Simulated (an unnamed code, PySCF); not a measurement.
Species: CH₂N, charge 0, multiplicity 2. It need not be the lowest isomer of its formula. SMILES: C=[N]
Coordinates optimised at B3LYP-D3(BJ)/def2-TZVP (unnamed code):
```xyz
4

N      0.6782     0.2132     0.1933
C     -0.4611    -0.1449    -0.1314
H     -0.6437    -1.1146    -0.6137
H     -1.3376     0.4917     0.0492
```
Charge 0, spin multiplicity 2.

Wanted: vertical ionisation energy (to the singlet state of charge +1; each state is the SCF solution reached for its spin; the UHF <S^2> is 0.93 for the doublet (pure: 0.75); for the singlet the Hartree-Fock reference is unstable and T1 is 0.039), in eV. Correlated levels leave the core frozen unless marked. UHF or UKS for open shells. No spin-orbit coupling. No relativistic terms. Basis-set limits of correlation are two-point, X^-3; Hartree-Fock from the larger set.

```tsv
level	program	vertical ionisation energy (eV)	minus last row
HF/aug-cc-pVTZ	unnamed code	10.32	-0.26
HF/def2-QZVPPD	unnamed code	10.33	-0.25
wB97M-V/def2-TZVPD	unnamed code	10.48	-0.10
RI-MP2/aug-cc-pVTZ	unnamed code	10.52	-0.06
RI-MP2/aug-cc-pVQZ	unnamed code	10.55	-0.03
RI-MP2/CBS(aug-cc-pVTZ,aug-cc-pVQZ)	unnamed code	10.56	-0.02
SCS-MP2/aug-cc-pVTZ	unnamed code	10.37	-0.21
CCSD/CBS(def2-TZVPPD,def2-QZVPPD)	unnamed code	10.61	0.03
CCSD(T)/def2-SVPD	unnamed code	10.45	-0.13
CCSD(T)/CBS(def2-TZVPPD,def2-QZVPPD)	unnamed code	10.58	0.00
```

For comparison, minus the highest occupied orbital energy (PySCF): 7.85 eV at PW6B95/def2-TZVPD, 12.32 eV at HF/def2-TZVPD, 9.09 eV at M06-2X/def2-TZVPD.
